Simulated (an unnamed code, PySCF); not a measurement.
Stretching the O1–H2 bond in H2O (SMILES O) (multiplicity 1 held, fragments rigid). Energies count from the point at 0.963 Å.
Geometry at that point (charge 0, multiplicity 1):
```xyz
3

O     -0.0006     0.1169     0.0000
H     -0.7628    -0.4711     0.0000
H      0.7672    -0.4639     0.0000
```

R- and RO- levels are restricted; in cc, def2 and unpolarised 6-31G sets they are followed outwards from rest. U- levels take the lowest unrestricted solution at each point, which mixes spins at long bonds. Levels need not reach the same state.

Rows in 6-31G* carry no dispersion term and start afresh at each structure (6-31G* with six Cartesian d functions).

Run with the unnamed code (Gaussian orbitals); PySCF for 6-31G* rows.

### Question
One of these levels gives 645.8 kJ/mol for the energy at R = 3.081 Å. Name it.
(A) R-HF/cc-pVTZ
(B) R-PBE/cc-pVTZ
(C) U-HF/6-31G*
(D) U-B3LYP/cc-pVTZ

### Answer
B, R-PBE/cc-pVTZ. The others give 340.3 (U-HF/6-31G*), 930.3 (R-HF/cc-pVTZ), 505.2 (U-B3LYP/cc-pVTZ)

Doubts at one or more of the structures used: a spin-contaminated determinant (U-HF/6-31G*, U-B3LYP/cc-pVTZ); a restricted determinant that unrestricted orbitals would lower (R-HF/cc-pVTZ, R-PBE/cc-pVTZ).

The unnamed code is an electronic-structure program.
